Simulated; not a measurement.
One composition, many first guesses: C4H6, drawn as CC1C=C1. Multiplicity 1 throughout.

Each start was first relaxed at a cheaper level, as named. Atoms are numbered as in the pre-relaxed start A:

```xyz
10

C     -1.2314    -0.2347     0.3046
C      0.1000    -0.3044    -0.4186
C      1.4086    -0.0789     0.2995
C      1.0302     0.8825    -0.4904
H     -1.5200    -1.2193     0.7059
H     -1.1833     0.4739     1.1446
H     -2.0367     0.0934    -0.3718
H      0.0992    -1.0032    -1.2689
H      2.1275    -0.4750     1.0090
H      1.2062     1.8656    -0.9141
```
Charge 0, spin multiplicity 1.

Calculation: frozen-core MP2/def2-TZVP, restricted as run.

```csv
,start,first stationary point,final structure,point group,ΔE (kcal/mol)
A,"every atom displaced at random, sigma 0.10 A; pre-relaxed with PBE-D3(BJ)/def2-TZVP",minimum,same bonds,Cs,21.6
B,H10 moved onto C1; pre-relaxed with PBE-D3(BJ)/def2-TZVP,minimum,C#CCC,Cs,0.0
C,H7 moved onto C4; pre-relaxed with PBE-D3(BJ)/def2-TZVP,minimum,C1[C@H]2C[C@@H]12,C2v,11.5
```

ΔE is the electronic energy of the final structure above the lowest one found. Bonds are judged by distance (1.2 times the sum of covalent radii, 1.32 for bridging hydrogen, 1.5 where pieces are held stiffly; atoms across a flat four-ring of two O, N, S or halogen bridges, and doubly bridged s-block atoms, are not joined). These are local relaxations, not a global search.
